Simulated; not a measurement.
Input (PBE0/STO-3G):

Input:
```yaml
crystal:
  periodic: [false, false, false]
  atoms:
    - {symbol: O, position_ang: [0.05728725, 0.81312084, -0.03996413]}
    - {symbol: O, position_ang: [0.04221979, -0.70897730, -0.01520246]}
    - {symbol: H, position_ang: [-0.79605634, -0.83314830, 0.44133267]}
basis:
  gaussian:
    orbitals: STO-3G
hamiltonian:
  xc: {name: PBE0}
total_charge: -1
```

Output:

```
Functional definition: PBE0
integrals: 0.00 GiB planned
155 factors; integrals over basis functions are off by at most 9.7e-6 eV
mean field: 0.05 GiB planned
mean field evaluation 1: about -4037.7446 eV, gradient 2.4e1 eV
mean field evaluation 2: about -4038.0068 eV, gradient 2.2e1 eV
mean field evaluation 4: about -4039.8913 eV, gradient 1.7e-1 eV
mean field evaluation 8: about -4039.9015 eV, gradient 4.7e-4 eV
mean field -4039.90146942 eV, -148.4636406575 hartree, gradient 1.3e-5 eV, S^2 0.000000; 0 other end points of the search recorded, 0 dependent functions left out
reference -4039.90147552 eV, -148.4636408819 hartree; 9, 9 occupied and 2, 2 virtual orbitals, 155 factors
Total energy: -4039.90147552 eV, -148.4636408819 hartree
```
